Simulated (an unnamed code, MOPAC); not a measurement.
Species: C₂H₃S, net charge -1, singlet state. SMILES: C1[CH-]S1

Atoms: C1, S2, C3, H4, H5, H6. Bonds: C1-S2, C1-C3, C1-H4, S2-C3, C3-H5, C3-H6.

Bond lengths (Å) and angles (degrees) optimised at PM3 with MOPAC; MNDO with MOPAC; HF/STO-3G with the unnamed code; B3LYP/6-31G* with the unnamed code, each started from the B3LYP-D3(BJ)/def2-TZVP structure (unnamed code) of the last column. A row stands for all coordinates that are equal there; 9 of 16 kinds are shown. 6-31G* holds six Cartesian d functions. No wavenumbers were computed at MNDO, HF/STO-3G, so these may be saddle points.

```tsv
coordinate	PM3	MNDO	HF/STO-3G	B3LYP/6-31G*	B3LYP-D3(BJ)/def2-TZVP
C1-S2	1.903	1.710	1.901	2.046	1.983
C1-C3	1.448	1.417	1.522	1.481	1.480
C1-H4	1.093	1.049	1.119	1.116	1.106
S2-C3	1.850	1.776	1.780	1.860	1.838
C3-H5	1.097	1.110	1.090	1.104	1.097
C3-H6	1.097	1.109	1.089	1.098	1.091
S2-C1-C3	65.4	68.5	61.5	61.2	62.1
C1-S2-C3	45.4	47.9	48.7	44.2	45.4
C1-C3-S2	69.3	63.6	69.8	74.5	72.5
```

Mean signed difference of all 6 bond lengths from B3LYP-D3(BJ)/def2-TZVP: PM3 -0.018 Å, MNDO -0.071 Å, HF/STO-3G -0.016 Å, B3LYP/6-31G* 0.018 Å.
